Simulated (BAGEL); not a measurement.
# B3LYP/6-31G(d) (density fitting with qzvpp-jkfit, spherical functions) run of C3H2FP (SMILES C#C/P=C/F)

What is the energy change on altering one bond length of C3H2FP at B3LYP/6-31G* (density fitting with qzvpp-jkfit, spherical functions)? 

The results are computed with BAGEL 1.2.2.

### Step 1. The molecule

C3H2FP: 7 atoms, total charge 0, spin state singlet. SMILES: `C#C/P=C/F`. The coordinates come from a GFN2-xTB relaxation.

Bond lengths: C1–C2 1.203 Å, C2–P3 1.758 Å, P3–C4 1.677 Å, C4–F5 1.344 Å, C1–H6 1.051 Å, C4–H7 1.083 Å. Angles: C1–C2–P3 172.1°, C2–P3–C4 96.4°, P3–C4–F5 120.6°, C2–C1–H6 176.2°, P3–C4–H7 127.5°, F5–C4–H7 111.8°.

### Step 2. A single-point energy at B3LYP/6-31G(d) (density fitting with qzvpp-jkfit, spherical functions)

File input.json:

```json
{ "bagel" : [

{
  "title" : "molecule",
  "basis" : "6-31gs.json",
  "df_basis" : "qzvpp-jkfit",
  "angstrom" : "true",
  "geometry" : [
    { "atom" : "C", "xyz" : [   -0.552840,   -0.761310,    1.885200 ] },
    { "atom" : "C", "xyz" : [   -0.526140,   -0.029430,    0.930460 ] },
    { "atom" : "P", "xyz" : [   -0.664840,    1.162450,   -0.354740 ] },
    { "atom" : "C", "xyz" : [    0.467130,    0.466980,   -1.378570 ] },
    { "atom" : "F", "xyz" : [    0.754050,    1.029600,   -2.564440 ] },
    { "atom" : "H", "xyz" : [   -0.523740,   -1.436650,    2.690400 ] },
    { "atom" : "H", "xyz" : [    1.046380,   -0.431640,   -1.208310 ] }
  ]
},
{
  "title" : "ks",
  "xc_func" : "b3lyp"
},
{
  "title" : "print",
  "file" : "orbitals.molden",
  "orbitals" : "true"
}

]}
```

The basis set 6-31G* is read from a file made from the Basis Set Exchange's data (not shown).

Run with:

```console
BAGEL_NUM_THREADS=1 BAGEL input.json > input.out
```

Output:

```text
* using 1 threads per process

  ===============================================================
  ===============================================================

  *** Geometry ***

  { "atom" : "C", "xyz" : [     -1.044716,     -1.438667,      3.562512 ] },
  { "atom" : "C", "xyz" : [     -0.994261,     -0.055615,      1.758315 ] },
  { "atom" : "P", "xyz" : [     -1.256366,      2.196712,     -0.670361 ] },
  { "atom" : "C", "xyz" : [      0.882748,      0.882464,     -2.605120 ] },
  { "atom" : "F", "xyz" : [      1.424948,      1.945662,     -4.846089 ] },
  { "atom" : "H", "xyz" : [     -0.989725,     -2.714875,      5.084119 ] },
  { "atom" : "H", "xyz" : [      1.977372,     -0.815681,     -2.283375 ] },

  Number of auxiliary basis functions:      466

  Since a DF basis is specified, we compute 2- and 3-index integrals:
    o Being stored without compression. Storage requirement is 0.023 GB

  Number of basis functions:       78
  Number of electrons      :       44

    * METHOD: MOLECULE                             0.20

  *** Kohn-Sham DFT ***

    * Removing 11705 points whose weight is below 1.00e-10
    * Grid points: 92637

  === Nuclear Repulsion ===
   180.2801370977

       - DIIS with orbital gradients will be used.

  === KS iteration (b3lyp / 6-31gs.json) ===
      0       -516.39041431          0.13641388           0.30
      1       -436.19641092          0.18730346           0.29
      2       -424.36415956          0.20016868           0.28
      3       -507.03353145          0.18210110           0.29
      4       -549.54593280          0.09138383           0.28
      5       -555.50069760          0.05118560           0.29
      6       -556.12265929          0.03449274           0.28
      7       -556.55448749          0.00712007           0.28
      8       -556.56147631          0.00667889           0.28
      9       -556.58518944          0.00146541           0.28
     10       -556.58554664          0.00105503           0.28
     11       -556.58614475          0.00014389           0.28
     12       -556.58615359          0.00006186           0.29
     13       -556.58615484          0.00002833           0.29
     14       -556.58615511          0.00000901           0.28
     15       -556.58615514          0.00000381           0.28
     16       -556.58615514          0.00000037           0.28
     17       -556.58615514          0.00000022           0.28
     18       -556.58615514          0.00000017           0.28
     19       -556.58615514          0.00000003           0.28
     20       -556.58615514          0.00000002           0.28
     21       -556.58615514          0.00000003           0.29
     22       -556.58615514          0.00000000           0.28
    * SCF iteration converged.

    * Permanent dipole moment:
           (   -0.231137,     0.558989,    -0.317201) a.u.

    * METHOD: KS                                   6.93

    * METHOD: PRINT                                0.01

  ===============================================================
```

Wall time 7.5 s (1 thread of Arm Neoverse V2, shared host); peak memory 0.36 GiB.

### Step 3. The distorted shape

File input.json:

```json
{ "bagel": [

{
  "title": "molecule",
  "basis": "6-31gs.json",
  "df_basis": "qzvpp-jkfit",
  "angstrom": "true",
  "geometry": [
    { "atom": "C", "xyz": [      -1.118813,      -0.413582,       2.397104 ] },
    { "atom": "C", "xyz": [      -1.092113,       0.318298,       1.442364 ] },
    { "atom": "P", "xyz": [      -1.230813,       1.510178,       0.157164 ] },
    { "atom": "C", "xyz": [       0.467130,       0.466980,      -1.378570 ] },
    { "atom": "F", "xyz": [       0.754050,       1.029600,      -2.564440 ] },
    { "atom": "H", "xyz": [      -1.089713,      -1.088922,       3.202304 ] },
    { "atom": "H", "xyz": [       1.046380,      -0.431640,      -1.208310 ] }
  ]
},

{ "title": "ks", "xc_func": "b3lyp" },

{ "title": "print", "file": "orbitals.molden", "orbitals": "true" }

]}
```

The basis set 6-31G* is read from a file made from the Basis Set Exchange's data (not shown).

Run with:

```console
BAGEL_NUM_THREADS=1 BAGEL input.json > input.out
```

Output:

```text
* using 1 threads per process

  ===============================================================
  ===============================================================

  *** Geometry ***

  { "atom" : "C", "xyz" : [     -2.114250,     -0.781557,      4.529870 ] },
  { "atom" : "C", "xyz" : [     -2.063794,      0.601496,      2.725673 ] },
  { "atom" : "P", "xyz" : [     -2.325899,      2.853823,      0.296997 ] },
  { "atom" : "C", "xyz" : [      0.882748,      0.882464,     -2.605120 ] },
  { "atom" : "F", "xyz" : [      1.424948,      1.945662,     -4.846089 ] },
  { "atom" : "H", "xyz" : [     -2.059259,     -2.057764,      6.051478 ] },
  { "atom" : "H", "xyz" : [      1.977372,     -0.815681,     -2.283375 ] },

  Number of auxiliary basis functions:      466

  Since a DF basis is specified, we compute 2- and 3-index integrals:
    o Being stored without compression. Storage requirement is 0.023 GB

  Number of basis functions:       78
  Number of electrons      :       44

    * METHOD: MOLECULE                             0.20

  *** Kohn-Sham DFT ***

    * Removing 10699 points whose weight is below 1.00e-10
    * Grid points: 93643

  === Nuclear Repulsion ===
   159.5364751832

       - DIIS with orbital gradients will be used.

  === KS iteration (b3lyp / 6-31gs.json) ===
      0       -528.80424862          0.12724463           0.30
      1       -506.76171018          0.18535761           0.28
      2       -502.36398404          0.15250441           0.28
      3       -502.60303705          0.18894997           0.29
      4       -543.37928325          0.10960542           0.28
      5       -552.88935538          0.07292000           0.29
      6       -555.12282312          0.05079372           0.28
      7       -554.75641424          0.05072290           0.29
      8       -556.25860575          0.02135736           0.29
      9       -556.43440627          0.00866692           0.28
     10       -556.37038298          0.01101774           0.28
     11       -556.45611935          0.00342492           0.29
     12       -556.46255368          0.00173058           0.28
     13       -556.46422465          0.00034737           0.28
     14       -556.46429255          0.00008385           0.28
     15       -556.46429228          0.00009988           0.29
     16       -556.46429546          0.00003085           0.29
     17       -556.46429605          0.00001031           0.28
     18       -556.46429612          0.00000469           0.28
     19       -556.46429612          0.00000417           0.29
     20       -556.46429613          0.00000177           0.29
     21       -556.46429613          0.00000063           0.29
     22       -556.46429613          0.00000052           0.29
     23       -556.46429613          0.00000009           0.29
     24       -556.46429613          0.00000010           0.29
     25       -556.46429613          0.00000002           0.28
     26       -556.46429613          0.00000001           0.28
    * SCF iteration converged.

    * Permanent dipole moment:
           (   -0.473490,     0.698063,    -0.088067) a.u.

    * METHOD: KS                                   8.10

    * METHOD: PRINT                                0.01

  ===============================================================
```

Run time: 8.7 s. Hardware: 1 thread of Arm Neoverse V2, shared host; peak memory 0.36 GiB.

### Step 4. Results

Level: B3LYP/6-31G* (density fitting with qzvpp-jkfit, spherical functions).

| quantity | value |
| --- | --- |
| first shape: total energy | -556.58616 Eh |
| first shape: dipole moment | 1.74 D |
| first shape: HOMO energy | -6.66 eV |
| first shape: LUMO energy | -1.91 eV |
| first shape: HOMO–LUMO gap | 4.75 eV |
| distorted shape: total energy | -556.46430 Eh |
| distorted shape: dipole moment | 2.16 D |
| distorted shape: HOMO energy | -5.36 eV |
| distorted shape: LUMO energy | -3.21 eV |
| distorted shape: HOMO–LUMO gap | 2.16 eV |
| energy change with the P3–C4 bond stretched from 1.677 to 2.516 Å | 3.316 eV |

What this shows: With the P3–C4 bond stretched from 1.677 to 2.516 Å the energy rises by 3.32 eV (320 kJ/mol). The first shape isn't relaxed at this level, so the change isn't measured from a minimum. A restricted reference can't describe the breaking bond well at this length.
